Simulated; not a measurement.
Start from `C=CCC(C)C` and change one atom or group to get `CCCC(C)C`.

PBE0-D4/def2-TZVP geometries, multiplicity 1. Each molecule was computed in one conformer, which needn't be the lowest.

```tsv
property	`C=CCC(C)C`
HOMO–LUMO gap (B3LYP/def2-TZVPP) / eV	7.18
HOMO energy (B3LYP/def2-TZVPP) / eV	-7.11
HOMO–LUMO gap (PBE0/def2-TZVPP) / eV	7.65
size of the dipole moment (ωB97M-V/def2-TZVPP) / D	0.42
HOMO energy (PBE0/def2-TZVPP) / eV	-7.33
HOMO energy (PBE/def2-TZVPP) / eV	-6.22
```

(1) What does the change do to each property? (Estimate.)

Results:

(1) Computed: 
```
                                          property  `CCCC(C)C`  shift
             HOMO–LUMO gap (B3LYP/def2-TZVPP) / eV        9.22   2.04
               HOMO energy (B3LYP/def2-TZVPP) / eV       -8.41  -1.30
              HOMO–LUMO gap (PBE0/def2-TZVPP) / eV        9.72   2.07
size of the dipole moment (ωB97M-V/def2-TZVPP) / D        0.10  -0.32
                HOMO energy (PBE0/def2-TZVPP) / eV       -8.58  -1.25
                 HOMO energy (PBE/def2-TZVPP) / eV       -7.23  -1.01
```

With PBE0 the HOMO falls by 1.25 eV and the LUMO rises by 0.83 eV, so the gap widens by about 2.08 eV. PBE moves the HOMO by -1.01 eV and ωB97M-V by -1.28 eV. Dipoles are sizes alone; their direction can turn.

B3LYP here is the variant with VWN-RPA as its local correlation; programs differ in this.

Positive LUMOs are unbound, so they and the gaps depend on the basis.

Wall times of runs on species here (18 to 20 atoms): PBE0-D4/def2-TZVPP single point (2 runs), 3.7 to 12 s each; wB97M-V/def2-TZVPP single point (2 runs), 8.5 to 12 s each; PBE0-D4/def2-TZVP relaxation (2 runs), 11 to 32 s each. They ran on one NVIDIA H100 GPU, with 2 threads of AMD EPYC 7R13. The hosts and some GPUs were shared with other jobs. The program was a development build.
